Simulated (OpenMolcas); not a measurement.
# Si2H5Cl (SMILES [SiH3][SiH2]Cl), step by step, part 2 of 3

OpenMolcas 26.06. The steps go on from the part before.

## (5) The energy along one coordinate at SC-NEVPT2(2,2)/ANO-RCC-VDZP (DKH2, RICD fitting, pt2 variant SC-NEVPT2) (run 4)

Contents of step4.inp:

```
>>> EXPORT MOLCAS_PRINT=2
>>> COPY $CurrDir/step2.RasOrb $Project.RasOrb
>>> ForEach K in (1, 2, 3, 4, 5, 6, 7, 8, 9)

&GATEWAY
 COORD = $CurrDir/point$K.xyz
 BASIS = ANO-RCC-VDZP
 GROUP = NoSym
 RICD

&SEWARD

&RASSCF
 FILEORB = $Project.RasOrb
 SPIN = 1
 NACTEL = 2 0 0
 INACTIVE = 24
 RAS2 = 2
 ORBLISTING = Nothing
 ORBAPPEAR = Compact

&CASPT2
 SC-NEVPT2
 FROZEN = 15
>>> EndDo
```

Started as:

```bash
$ export MOLCAS_MEM=1860
$ pymolcas step4.inp > step4.log
```

Standard output:

```text
--- Start Module: gateway ---

                                              &GATEWAY

                       available to each process: 1.9 GB of memory, 1 thread

++    Symmetry information:
      ---------------------

                    Character Table for C1

                             E
                    a        1  x, y, xy, Rz, z, xz, Ry, yz, Rx, I
--

++    Basis set information:
      ----------------------

      Basis set label: SI.ANO-RCC...4S3P1D.

      Electronic valence basis set:
      ------------------
      Associated Effective Charge  14.000000 au
      Associated Actual Charge     14.000000 au
      Nuclear Model: Point charge

      Shell  nPrim  nBasis  Cartesian Spherical Contaminant
         s      17       4        X
         p      12       3        X
         d       5       1                 X

      Basis set label: CL.ANO-RCC...4S3P1D.

      Electronic valence basis set:
      ------------------
      Associated Effective Charge  17.000000 au
      Associated Actual Charge     17.000000 au
      Nuclear Model: Point charge

      Shell  nPrim  nBasis  Cartesian Spherical Contaminant
         s      17       4        X
         p      12       3        X
         d       5       1                 X

      Basis set label: H.ANO-RCC...2S1P.

      Electronic valence basis set:
      ------------------
      Associated Effective Charge   1.000000 au
      Associated Actual Charge      1.000000 au
      Nuclear Model: Point charge

      Shell  nPrim  nBasis  Cartesian Spherical Contaminant
         s       8       2        X
         p       4       1        X
--

++    Molecular structure info:
      -------------------------

                    ************************************************
                    **** Cartesian Coordinates / bohr, angstrom ****
                    ************************************************

     Center  Label                x              y              z                     x              y              z
        1      SI1             -0.983841       1.796015      -0.627527             -0.520626       0.950410      -0.332073
        2      SI2              1.434820      -1.644421       0.725895              0.759274      -0.870190       0.384127
        3      CL3              4.595058      -0.477912       1.715871              2.431600      -0.252900       0.908000
[... 4 lines of this table left out ...]
        8      H8               1.819946      -3.519218      -1.325970              0.963074      -1.862290      -0.701673

                    ***************************************
                    *    InterNuclear Distances / bohr    *
                    ***************************************

               1 SI1           2 SI2           3 CL3           4 H4            5 H5            6 H6
    1 SI1      0.000000
    2 SI2      4.417948        0.000000
    3 CL3      6.464237        3.511111        0.000000
    4 H4       2.811972        5.980200        8.818992        0.000000
    5 H5       2.807889        5.975481        7.165367        4.583096        0.000000
    6 H6       2.807893        5.977363        7.163021        4.583392        4.585867        0.000000
    7 H7       6.051740        2.805920        5.118966        6.940176        8.279756        6.905201
    8 H8       6.049855        2.805946        5.118944        6.941531        6.896619        8.279741

               7 H7            8 H8
    7 H7       0.000000
    8 H8       4.564398        0.000000

                    *******************************************
                    *    InterNuclear Distances / angstrom    *
                    *******************************************

               1 SI1           2 SI2           3 CL3           4 H4            5 H5            6 H6
    1 SI1      0.000000
    2 SI2      2.337877        0.000000
    3 CL3      3.420727        1.858000        0.000000
    4 H4       1.488032        3.164585        4.666810        0.000000
    5 H5       1.485871        3.162088        3.791749        2.425270        0.000000
    6 H6       1.485873        3.163084        3.790507        2.425426        2.426736        0.000000
    7 H7       3.202443        1.484829        2.708840        3.672583        4.381458        3.654075
    8 H8       3.201445        1.484843        2.708829        3.673300        3.649534        4.381450

               7 H7            8 H8
    7 H7       0.000000
    8 H8       2.415375        0.000000

                    **************************************
                    *    Valence Bond Angles / degree    *
                    **************************************
                          Atom centers                 Phi
                      4 H4       1 SI1      5 H5       109.28
                      4 H4       1 SI1      6 H6       109.29
                      5 H5       1 SI1      6 H6       109.49
                      7 H7       2 SI2      8 H8       108.85
--

            Nuclear Potential Energy            200.55883991 au

--- Stop Module: gateway /rc=_RC_ALL_IS_WELL_ ---
--- Module gateway spent 1 second ---

--- Start Module: seward ---

                                              &SEWARD

                       available to each process: 1.9 GB of memory, 1 thread

[... 122 lines left out ...]
                                         RASSCF iterations: Energy and convergence statistics
[... 23 lines left out ...]
      conf/sym  11     Coeff  Weight
[... 24 lines left out ...]
      Final state energy(ies):
[... 95 lines left out ...]
      Spin density orbitals for root   1 are written to the SPDORB.1 file
[... 93 lines left out ...]
      Reference energy:       -1042.9617182330
[... 16 lines left out ...]
      Total energy:           -1043.2944366894
[... 286 lines left out ...]
      Convergence after 14 iterations
[... 16 lines left out ...]
      Natural orbitals and occupation numbers for root  1
[... 23 lines left out ...]
::    RASSCF root number  1 Total energy:  -1042.98796189
[... 105 lines left out ...]
 ###    WARNING: User changed nr of frozen orbitals.                         ###
[... 84 lines left out ...]
      Total energy:           -1043.3202233905
[... 15 lines left out ...]
      Reference weight:           0.86824
[... 292 lines left out ...]
      Note: transformation to natural orbitals
[... 12 lines left out ...]
      *                                                    Final results                                                     *
[... 20 lines left out ...]
      Von Neumann Entropy (Root   1) =  0.09379
[... 149 lines left out ...]
      Imaginary shift                            0.00
[... 40 lines left out ...]
      Reference weight:           0.86677
[... 27 lines left out ...]
::    SC-NEVPT2 Root  1     Total energy:  -1043.31351804
[... 281 lines left out ...]
      printout of CI-coefficients larger than  0.05 for root  1
[... 12 lines left out ...]
++    Final optimization conditions:
[... 46 lines left out ...]
      Dipole Moment (debye):
[... 138 lines left out ...]
 Compute H0 matrices for state    1
[... 29 lines left out ...]
  FINAL SC-NEVPT2 RESULT:
[... 211 lines left out ...]
      Nuclear repulsion energy =  164.05433340
[... 91 lines left out ...]
      energy=   -1042.910152
[... 15 lines left out ...]
      RASSCF energy for state  1                  -1042.91015159
[... 104 lines left out ...]
      Natural orbitals for root   1 are written to the RASORB.1 file
[... 92 lines left out ...]
  FINAL PC-NEVPT2 RESULT:
[... 15 lines left out ...]
      Reference energy:       -1042.9101515902
[... 278 lines left out ...]
                                         RASSCF iterations: Energy and convergence statistics
[... 23 lines left out ...]
      conf/sym  11     Coeff  Weight
[... 24 lines left out ...]
      Final state energy(ies):
[... 95 lines left out ...]
      Spin density orbitals for root   1 are written to the SPDORB.1 file
[... 93 lines left out ...]
      Reference energy:       -1042.8718915173
[... 16 lines left out ...]
      Total energy:           -1043.1942038354
[... 286 lines left out ...]
      Convergence after 13 iterations
[... 16 lines left out ...]
      Natural orbitals and occupation numbers for root  1
[... 23 lines left out ...]
::    RASSCF root number  1 Total energy:  -1042.85272401
[... 102 lines left out ...]
 ###    WARNING: User changed nr of frozen orbitals.                         ###
[... 84 lines left out ...]
      Total energy:           -1043.1681662962
[... 15 lines left out ...]
      Reference weight:           0.86991
[... 292 lines left out ...]
      Note: transformation to natural orbitals
[... 12 lines left out ...]
      *                                                    Final results                                                     *
[... 20 lines left out ...]
      Von Neumann Entropy (Root   1) =  0.98948
[... 147 lines left out ...]
      Imaginary shift                            0.00
[... 40 lines left out ...]
      Reference weight:           0.87109
[... 27 lines left out ...]
::    SC-NEVPT2 Root  1     Total energy:  -1043.16071259
[... 281 lines left out ...]
      printout of CI-coefficients larger than  0.05 for root  1
[... 12 lines left out ...]
++    Final optimization conditions:
[... 46 lines left out ...]
      Dipole Moment (debye):
[... 11 lines left out ...]
      LoProp population analysis for root number:  1
      -----------------------------------------------

++    LoProp analysis:
      ----------------

++    Static properties:
      ------------------

      LoProp Charges per center

                   SI1      SI2      CL3      H4       H5       H6       H7       H8
      Nuclear     14.0000  14.0000  17.0000   1.0000   1.0000   1.0000   1.0000   1.0000
      Electronic -13.6337 -13.8096 -17.0002  -1.1174  -1.1153  -1.1153  -1.1042  -1.1042

      Total        0.3663   0.1904  -0.0002  -0.1174  -0.1153  -0.1153  -0.1042  -0.1042
--

      Natural Bond Order analysis for root number:  1

++    Natural Bond Order analysis
      ---------------------------
      Based on LoProp computed density
      -------------------------------------------------------------------------------------
      Atom A       Atom B       Bond Order
      -------------------------------------------------------------------------------------
      NBO located      1.006 non-bonded electrons on atom SI1
      NBO located      1.000 non-bonded electrons on atom SI1
      NBO located      0.999 non-bonded electrons on atom SI1
      NBO located      1.000 non-bonded electrons on atom SI1
      NBO located      1.000 non-bonded electrons on atom SI1
      NBO located      1.004 non-bonded electrons on atom SI2
      NBO located      1.000 non-bonded electrons on atom SI2
      NBO located      1.000 non-bonded electrons on atom SI2
      NBO located      0.999 non-bonded electrons on atom SI2
      NBO located      0.999 non-bonded electrons on atom SI2
      NBO located      1.000 non-bonded electrons on atom CL3
      NBO located      1.000 non-bonded electrons on atom CL3
      NBO located      1.000 non-bonded electrons on atom CL3
      NBO located      1.000 non-bonded electrons on atom CL3
      NBO located      1.000 non-bonded electrons on atom CL3
      NBO located      1.000 non-bonded electrons on atom CL3
      The remaining   11.411 electrons are to be considered as diffuse
--

--

      Average orbitals are written to the RASORB file
      Natural orbitals for root   1 are written to the RASORB.1 file
      Spin density orbitals for root   1 are written to the SPDORB.1 file

--- Stop Module: rasscf /rc=_RC_ALL_IS_WELL_ ---
--- Module rasscf spent 5 seconds ---

--- Start Module: caspt2 ---

                                              &CASPT2

                       available to each process: 1.9 GB of memory, 1 thread

 ###############################################################################
 ###    WARNING: User changed nr of frozen orbitals.                         ###
 ###############################################################################

++    Wave function specifications:
      -----------------------------

      Number of closed shell electrons          18
      Number of electrons in active shells       2
      Max number of holes in RAS1 space          0
      Max number of electrons in RAS3 space      0
      Number of inactive orbitals                9
      Number of active orbitals                  2
      Number of secondary orbitals              53
      Spin quantum number                      0.0
      State symmetry                             1
      Number of CSFs                             3
      Number of CASSCF root(s) available         1
      NEVPT2 state passed to geometry opt.       1
      A file JOBMIX will be created
      This is a CASSCF or RASSCF reference function
--

++    Orbital specifications:
      -----------------------

      Symmetry species                           1
                                                 a
      Frozen orbitals                           15
      Inactive orbitals                          9
      Active orbitals                            2
      Secondary orbitals                        53
      Deleted orbitals                           0
      Number of basis functions                 79
--

++    NEVPT2 specifications:
      ----------------------

      Type of calculation                        SS-NEVPT2
      Internal contraction for energies          partially and strongly contracted
                                                 (PC-NEVPT2 and SC-NEVPT2)
      Denominator threshold for SC-NEVPT2        1.00E-09
      Fock operator                              state-specific
      0th-order Hamiltonian                      DYALL
      IPEA shift                                 0.00
      Real shift                                 0.00
      Imaginary shift                            0.00
      The input orbitals will be transformed to quasi-canonical
--

--------------------------------------------------------------------------------
 Estimated memory requirements:
  POLY3 :                   250070
  RHS:                      395174
  SIGMA :                   378790
  PRPCTL:                        0
 Available workspace:    232487458

++ NEVPT2 computation for group   1

********************************************************************************
 Multi-State initialization phase begins for group   1
--------------------------------------------------------------------------------
********************************************************************************
 Compute H0 matrices for state    1
--------------------------------------------------------------------------------
--------------------------------------------------------------------------------
 H0 matrices have been computed.

********************************************************************************
  NEVPT2 EQUATION SOLUTION
--------------------------------------------------------------------------------

  Total nr of NEVPT2 parameters:
   Before reduction:      183305
   After  reduction:      176659

 Variance of |WF0>:       0.7281764977
-----------------------------------------------------------------------------------------------------------------------------

  FINAL PC-NEVPT2 RESULT:

      Reference energy:       -1042.8473678154
      E2 (Non-variational):      -0.3122389917
      E2 (Variational):          -0.3122389917
      Total energy:           -1043.1596068070
      Residual norm:              0.0000000000
      Reference weight:           0.87127

      Contributions to the PC-NEVPT2 correlation energy
      Active & Virtual Only:         -0.0000062849
      One Inactive Excited:          -0.0589315370
      Two Inactive Excited:          -0.2533011698

  FINAL SC-NEVPT2 RESULT:

      Reference energy:       -1042.8473678154
      E2 (Non-variational):      -0.3122377089
      E2 (Variational):          -0.3122377089
      Total energy:           -1043.1596055243
      Residual norm:              0.0000000000
      Reference weight:           0.87127

      Contributions to the SC-NEVPT2 correlation energy
      Active & Virtual only:         -0.0000063154
      One Inactive Excited:          -0.0589302560
      Two Inactive Excited:          -0.2533011375

   (Skip denominator check etc. with SC-NEVPT2 wavefunction)

   (Skipping property calculation,
    use PROP keyword to activate)
--

  Total SC-NEVPT2 energies:
::    SC-NEVPT2 Root  1     Total energy:  -1043.15960552

  A NEW JOBIPH FILE NAMED 'JOBMIX' IS PREPARED.
********************************************************************************
--- Stop Module: caspt2 /rc=_RC_ALL_IS_WELL_ ---
--- Module caspt2 spent 1 second ---

>>> END FOREACH

.##################.
.# Happy landing! #.
.##################.

    Timing: Wall=103.31 User=91.69 System=9.58
```

Wall time 1.7 min (1 thread of AMD EPYC 7R43 (Zen 3), shared host); peak memory 0.081 GiB.

The scan, from its lowest point:

| Cl3–Si2 (Å) | energy (kJ/mol) |
| --- | --- |
| 1.858 | 67.5 |
| 2.065 | 0.0 |
| 2.271 | 17.4 |
| 2.581 | 99.2 |
| 2.994 | 216.8 |
| 3.510 | 330.7 |
| 4.129 | 399.3 |
| 4.955 | 418.6 |
| 6.194 | 421.5 |

(Part 2 of 3 ends here.)
